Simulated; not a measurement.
System: Ga, charge 0, doublet.

Total energies in hartree. UHF or UKS for unpaired electrons; spin-orbit terms are left out. Cores are frozen in correlated methods (noble-gas shells, and filled d and f shells in the p block). No relativity. For partners of very few electrons the exact lower level stands in for a higher one.

```csv
species,HF/aug-cc-pVTZ,CCSD(T)/aug-cc-pVTZ,HF/aug-cc-pVQZ,CCSD(T)/aug-cc-pVQZ,CCSDT(Q)/aug-cc-pVQZ
1: Ga (doublet),-1923.26202,-1923.30967,-1923.26423,-1923.31355,-1923.31385
2: Ga- (triplet),-1923.26047,-1923.32193,-1923.26298,-1923.32666,-1923.32742
```

Q: Work out the electron affinity (Ga- (triplet) against Ga (doublet)) in eV: take Hartree-Fock from aug-cc-pVQZ, extrapolate the CCSD(T) correlation energy as X^-3 (X = 3, 4), and add CCSDT(Q) - CCSD(T) in aug-cc-pVQZ. 1 hartree = 27.211 eV.

A: 
Species 1: correlation (64·(-0.04932) - 27·(-0.04765))/37 = -0.05054; step -0.00030; E1 = -1923.26423 + (-0.05054) + (-0.00030) = -1923.31507
Species 2: correlation (64·(-0.06368) - 27·(-0.06146))/37 = -0.06530; step -0.00076; E2 = -1923.26298 + (-0.06530) + (-0.00076) = -1923.32904
+1·E1 -1·E2 = 0.01397 hartree = 0.38 eV. Measured: 0.30 eV (pymatgen's periodic table). The composite differs from it by +0.08 eV; core, relativistic and spin-orbit terms are not in it.
